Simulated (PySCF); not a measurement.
One ligand Y is varied and pulled off as a radical: Cd(NH2)1–Y. All species are isolated molecules in the gas phase. One relaxed conformer stands for each flexible species; it need not be the lowest. Multiplicities are imposed; where one is given, others were not computed. Strings in code marks are SMILES.

Quantity: electronic energy of homolysis of the metal–ligand bond (relaxed doublet parts, no counterpoise, zero-point or spin–orbit term), in kcal/mol.

Level 1: PBE-D3(BJ)/def2-TZVP // PBE-D3(BJ)/def2-SVP (PySCF)
Level 2: TPSSh-D3(BJ)/def2-TZVP // PBE-D3(BJ)/def2-SVP (PySCF)

```csv
species,level 1,level 2
NH2: [Cd(NH2)2],69.6,66.1
N(CH3)2: [Cd(NH2)(N(CH3)2)],50.5,49.3
F: [Cd(NH2)(F)],109.6,104.9
CH3: [Cd(NH2)(CH3)],64.0,61.1
SH: [Cd(NH2)(SH)],74.8,74.1
OH: [Cd(NH2)(OH)],84.1,79.9
OCH3: [Cd(NH2)(OCH3)],65.4,64.7
Cl: [Cd(NH2)(Cl)],93.0,93.0
```
